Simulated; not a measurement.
C5H8 can be A, `CC#CCC`, or B, `C1=CCCC1`.

Isolated molecules relaxed with PBE0-D4/def2-TZVP; ΔE leaves out vibrations. CCSD(T)/CBS adds triple-zeta CCSD(T) − MP2 to the extrapolated MP2 energy (def2 sets, frozen cores). DFT in def2-TZVPP. B3LYP here is the variant with VWN-RPA as its local correlation; programs differ in this.

Question: Which isomer does CCSD(T)/CBS put lower? Give the gap. (Best estimate.)

Answer: The calculation gave: B, by 23.6 kcal/mol.

Question: Give E(B) − E(A) in kcal/mol with B3LYP, B2PLYP, CCSD(T)/def2-SVP, PBE0-D4, MP2/def2-TZVPP, PBE-D4, HF/def2-TZVPP. (Best estimate.)

Answer: Computed: B3LYP -19.1, B2PLYP -20.2, CCSD(T)/def2-SVP -24.3, PBE0-D4 -26.7, MP2/def2-TZVPP -22.7, PBE-D4 -24.4, HF/def2-TZVPP -19.2. None reverses the order clearly.

Question: Does the order hold for the free energy at 298.15 K (harmonic terms from PBE0-D4)? (Best estimate.)

Answer: The calculation gave: Yes: G(B) − G(A) = -18.8 kcal/mol. Modes under 60 cm⁻¹, often nearly free rotors, make the harmonic entropy too high.

Largest T1 diagnostic: 0.010.

From r2SCAN to r2SCAN0 (25 % exact exchange), in def2-TZVPP and without D4, E(B) − E(A) moves by −1.8 kcal/mol. Leaving LDA and LC-ωPBE aside and taking each functional with its dispersion term where it has one, the values, not all of them listed here, spread over 7.6 kcal/mol, from PBE0-D4 to BLYP-D4. LDA lies −6.9 kcal/mol from PBE without D4.

Wall times of runs on species here (13 atoms): BLYP-D4/def2-TZVPP single point (2 runs), 1.8 to 2.3 s each; PBE-D4/def2-TZVPP single point (2 runs), 2.1 to 2.6 s each; PBE0-D4/def2-TZVP relaxation (2 runs), 17 to 21 s each; PBE0-D4/def2-TZVP vibrational analysis (2 runs), 2.7 min each. They ran on 4 threads of Arm Neoverse V1 or Intel Xeon Platinum 8488C. The hosts were shared, and the program was a development build.
